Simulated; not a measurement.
Gas-phase enthalpy of formation at 298 K, by the atomisation route, of CCC[C@H](C)O (SMILES; C5H12O). Geometries: B3LYP-D3(BJ)/def2-TZVP minima from the program, one conformer each, not searched for the lowest. Correlated levels leave the core frozen unless marked. UHF or UKS for open shells. No spin-orbit coupling. No relativistic terms. Basis-set limits of correlation are two-point, X^-3; Hartree-Fock from the larger set. Thermal terms are rigid-rotor harmonic-oscillator values from B3LYP-D3(BJ) frequencies at 298.15 K and 1 atm. 1 Eh = 627.5095 kcal/mol.

```json
[
 {"species": "CCC[C@H](C)O", "count": "1", "E, CCSD(T)/CBS(cc-pVTZ,cc-pVQZ) (Eh)": "-272.65245", "E, PBE/def2-TZVPD (Eh)": "-272.72246", "measured ΔHf at 0 K (kcal/mol)": "-", "H(298) - H(0) of the element (kcal/mol)": "-"},
 {"species": "C atom", "count": "5", "E, CCSD(T)/CBS(cc-pVTZ,cc-pVQZ) (Eh)": "-37.78949", "E, PBE/def2-TZVPD (Eh)": "-37.79605", "measured ΔHf at 0 K (kcal/mol)": "169.98", "H(298) - H(0) of the element (kcal/mol)": "0.25"},
 {"species": "H atom", "count": "12", "E, CCSD(T)/CBS(cc-pVTZ,cc-pVQZ) (Eh)": "-0.49995", "E, PBE/def2-TZVPD (Eh)": "-0.49962", "measured ΔHf at 0 K (kcal/mol)": "51.63", "H(298) - H(0) of the element (kcal/mol)": "1.01"},
 {"species": "O atom", "count": "1", "E, CCSD(T)/CBS(cc-pVTZ,cc-pVQZ) (Eh)": "-75.00383", "E, PBE/def2-TZVPD (Eh)": "-75.01069", "measured ΔHf at 0 K (kcal/mol)": "58.99", "H(298) - H(0) of the element (kcal/mol)": "1.04"}
]
```

Molecule: zero-point energy 103.22, H(298) - H(0) 5.69 kcal/mol. The route leaves out scalar relativity and anharmonic zero-point terms, the atoms' spin-orbit terms, and in the frozen-core level the core correlation. Atomic data: G2/97 table in ASE.

Measured: -74.3 kcal/mol (CRC Handbook, as tabulated in the package chemicals). This is an older compilation, not checked against later work.

**Question.** Work out De, D0 and ΔHf at 0 and 298 K at both levels, and their errors against the measured value.

**Answer.** 
The atoms' values sum to 1528.45 (0 K) and 14.41 (thermal), in kcal/mol.
- CCSD(T)/CBS(cc-pVTZ,cc-pVQZ): De = 1695.39; D0 = 1695.39 - 103.22 = 1592.17; ΔHf(0 K) = 1528.45 - 1592.17 = -63.72; ΔHf(298 K) = -63.72 + 5.69 - 14.41 = -72.44; error +1.9.
- PBE/def2-TZVPD: De = 1716.92; D0 = 1716.92 - 103.22 = 1613.70; ΔHf(0 K) = 1528.45 - 1613.70 = -85.25; ΔHf(298 K) = -85.25 + 5.69 - 14.41 = -93.97; error -19.7.
